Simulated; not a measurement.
C2H6B: structure from calculated spectroscopic constants

These gas-phase data were calculated for one isomer of C2H6B at PBE0-D3(BJ)/def2-SVP (harmonic, unscaled wavenumbers; equilibrium rotational constants with average atomic masses):

| Item | Value |
| --- | --- |
| rotational constants | 43.17, 8.554, 7.467 GHz |
| all wavenumbers above 1500 cm⁻¹ | 3165, 3144, 3079, 3016, 2652, 2562 |

Candidates:

(1) `B[CH]C`, a doublet
(2) `[CH2]BC`, a doublet
(3) `C[B]C`, a doublet

Q: Assign the data to one candidate and say why.

A: Candidate (1). The band at 2652 cm⁻¹ lies where the B–H stretch is expected; (3) has no mode between 2350 and 2900 cm⁻¹. 2 modes lie between 2350 and 2900 cm⁻¹, one for each B–H bond, while (2) has 1.

The same quantities for all candidates:

```tsv
	rotational constants (GHz)	wavenumbers above 1500 cm⁻¹	E above the lowest, PBE0-D3(BJ)/def2-SVP (kcal/mol)
(1)	43.17, 8.554, 7.467	3165, 3144, 3079, 3016, 2652, 2562	6.4
(2)	41.29, 7.975, 6.968	3236, 3152, 3136, 3109, 3035, 2575	0.0
(3)	51.64, 7.254, 6.899	3151, 3151, 3090, 3090, 3012, 3009	5.4
```

Harmonic stretches to hydrogen usually lie a few per cent above observed fundamentals. Each candidate is one conformer. Open shells are spin-unrestricted. Programs: an electronic-structure code.

Timing: 6 timed runs behind this (inputs of 9 atoms) took 24 to 82 s of wall time each (median 59 s), on one thread of Arm Neoverse V2. Launch command: `dft run input.yaml --threads 1 --pin off --max-ram 2610MiB --events-out events.jsonl --progress --plain --runs-dir runs`. The hosts were shared, and the program was a development build.
